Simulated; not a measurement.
Band gap (eV) of 22 crystals, most of them layered (trigonal Se and the I4/mcm thallium compounds are built of chains), computed with HSE06 (plane waves, PAW) and with PBE0 (plane waves, PAW). The set holds measured phases with no doubt noted on the run or the magnetic state but for the caveats below. 35 more of the class have both values but aren't in it, for one of these reasons: built or high-temperature cells, doubts on the run or the magnetic state, unlike cells, values of zero, database compounds that came out metallic. Solids without a value at one level (not run, failed, or a magnetic order lost), or held back for tests, aren't counted.

All rows, in order of the shift (worked out from unrounded values):

| solid | HSE06 | PBE0 | shift (eV) |
|---|---|---|---|
| tetradymite Bi₂Te₃ | 0.64 | 1.13 | +0.49 |
| tetradymite Bi₂Se₃ | 0.65 | 1.17 | +0.52 |
| TlGaTe₂ (I4/mcm, No. 140) | 0.83 | 1.39 | +0.56 |
| black phosphorus | 0.13 | 0.73 | +0.60 |
| TlInSe₂ (I4/mcm, No. 140) | 1.12 | 1.73 | +0.61 |
| SnPSe₃ (P2₁/c, No. 14) | 1.77 | 2.38 | +0.61 |
| TlGaSe₂ (C2/c, No. 15) | 1.83 | 2.45 | +0.62 |
| TlS (I4/mcm, No. 140) | 0.86 | 1.49 | +0.62 |
| litharge SnO | 0.42 | 1.05 | +0.63 |
| 1T (CdI2-type) PbI₂ | 2.92 | 3.56 | +0.64 |
| 1T (CdI2-type) ZrSe₂ | 0.88 | 1.52 | +0.64 |
| 1T (CdI2-type) SnSe₂ | 1.17 | 1.81 | +0.64 |
| trigonal Se | 1.78 | 2.42 | +0.64 |
| 2H MoTe₂ | 1.11 | 1.75 | +0.64 |
| SnPS₃ (Pc, No. 7) | 2.39 | 3.04 | +0.65 |
| Tl₄HgI₆ (P4/mnc, No. 128) | 2.05 | 2.71 | +0.65 |
| litharge PbO | 1.86 | 2.52 | +0.65 |
| 1T (CdI2-type) CdI₂ | 3.31 | 3.99 | +0.68 |
| 1T (CdI2-type) HfS₂ | 1.85 | 2.53 | +0.69 |
| 1T (CdI2-type) SnS₂ | 2.25 | 2.94 | +0.69 |
| 1T (CdI2-type) MgI₂ | 4.45 | 5.15 | +0.70 |
| hexagonal BN | 5.54 | 6.29 | +0.75 |

The shift from HSE06 to PBE0 has a median of +0.64 eV, and eight in ten lie between +0.56 eV and +0.69 eV; PBE0 is the larger in 22 of 22.

The program's runs of these crystals have no spin polarisation.

Density-functional gaps are differences of (generalised) Kohn–Sham levels.

Spin–orbit coupling is included only where a level's name says +SOC; with heavier elements it mostly lowers gaps and can invert bands. Cells: both levels at the measured cell, with the atoms at their measured positions in some crystals (PbO and Bi₂Te₃, for example) and at relaxed ones in others (such as HfS₂). The program's density-functional and Hartree–Fock values are scalar-relativistic unless marked +SOC, with PAW data made under PBE.
